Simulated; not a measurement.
Consider the substitution at a C–C bond: `CCCC` + NH₃ → `CCCN` + CH₄.

Program: an electronic-structure code. Geometries: PBE0-D4/def2-TZVP. ΔE: electronic, gas phase. CCSD(T)/CBS is the MP2 limit (def2-TZVPP, def2-QZVPP) plus CCSD(T) − MP2 in def2-TZVPP, frozen cores. This one scheme is used for every species. Functionals use def2-TZVPP. Each species was taken in one conformer, which may not be the lowest.

(1) Is it downhill or uphill in electronic energy at CCSD(T)/CBS, and by how much? (Best estimate.)

(2) What do these levels give: PBE-D4, BLYP-D4, B97M-V, PBE0-D4, r2SCANh-D4, revPBE, r2SCANh, r2SCAN0, CAM-B3LYP, LC-ωPBE, HF/def2-TZVPP, CCSD/def2-TZVPP? (Estimate.)

(3) What do rigid-rotor, harmonic-oscillator terms from PBE0-D4/def2-TZVP frequencies (298.15 K, 1 bar) make of the CCSD(T)/CBS value? (Estimate.)

Largest T1 diagnostic among the species: 0.008.

## Answers

(1) The program gave: Uphill: ΔE = +6.7 kcal/mol.

(2) Computed: PBE-D4 5.6, BLYP-D4 5.1, B97M-V 6.1, PBE0-D4 6.0, r2SCANh-D4 5.9, revPBE 5.3, r2SCANh 5.8, r2SCAN0 6.0, CAM-B3LYP 5.3, LC-ωPBE 5.9, HF/def2-TZVPP 5.3, CCSD/def2-TZVPP 6.4 kcal/mol.

(3) The calculation gave: ΔZPE = -0.2 kcal/mol, ΔH = +6.5 kcal/mol, ΔS = -3 J/(mol·K), ΔG = +6.7 kcal/mol.

At CCSD(T), def2-SVP lies −2.1 kcal/mol from the extrapolated value and def2-TZVPP −0.3 kcal/mol. In def2-TZVPP, CCSD(T) changes the Hartree–Fock value by +1.1 kcal/mol (the triples alone add −0.0 kcal/mol) and MP2 changes it by +1.6 kcal/mol.

Wall times of runs on species here (4 to 14 atoms): BLYP-D4/def2-TZVPP single point (4 runs), 0.25 to 2.3 s each; LC-wPBE/def2-TZVPP single point (3 runs), 0.75 to 2.9 s each; B97M-V/def2-TZVPP single point (4 runs), 1 to 9 s each; PBE0-D4/def2-TZVP vibrational analysis (4 runs), 1.7 s to 3.1 min each. They ran on 2 to 4 threads of AMD EPYC 7R13 or Arm Neoverse V2 (where recorded). Some hosts were shared, so the times are rough. The program was a development build.
